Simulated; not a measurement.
A run for the program: R-PBE0/def2-TZVPPD on H2S (SMILES S) with ghost functions, monomers drawn apart or pushed together. Files ending in .json are basis or fitting sets from the Basis Set Exchange.

Input:
```yaml
crystal:
  periodic: [false, false, false]
  atoms:
    - {symbol: S, position_ang: [0.37641451, -0.84785560, 3.65263718]}
    - {symbol: H, position_ang: [-0.93363518, -0.64403419, 3.87138821]}
    - {symbol: H, position_ang: [0.68519555, 0.43295995, 3.91674546]}
basis:
  gaussian:
    orbitals: def2-TZVPPD.json
    ghost_atoms:
      - {symbol: F, position_ang: [0.00360347, -0.14085454, -0.34291483]}
      - {symbol: H, position_ang: [0.12754265, -0.35383949, 0.56339649]}
hamiltonian:
  xc: {name: PBE0}
scf: {lower_state_search: off}
```

Output:

```
WARN dft: RAYON_NUM_THREADS=1 ignored (pool sized by the plan → 1); use --threads N
Functional definition: PBE0
these checks for a lower state are left out or cut short: stability, starts, cluster_reference, orbital_swaps, neighbouring_geometries, increment
integrals: 0.04 GiB planned
718 factors; their error is unknown
mean field: 0.39 GiB planned
mean field evaluation 1: about -10864.0666 eV, gradient 1.2e1 eV
mean field evaluation 2: about -10864.2128 eV, gradient 1.1e1 eV
mean field evaluation 4: about -10864.4879 eV, gradient 3.7e-1 eV
mean field evaluation 8: about -10864.5145 eV, gradient 2.5e-3 eV
mean field -10864.51447103 eV, -399.2635425781 hartree, gradient 4.8e-6 eV, S^2 0.000000; 0 other end points of the search recorded, 0 dependent functions left out
reference -10864.51451310 eV, -399.2635441241 hartree; 9, 9 occupied and 133, 133 virtual orbitals, 718 factors
Total energy: -10864.51451310 eV, -399.2635441241 hartree
Checks for a lower state left out: stability, starts, cluster_reference, orbital_swaps, neighbouring_geometries, increment
```

The calculation finished and met its thresholds.

Cost: around 1.7 core-seconds (rough).
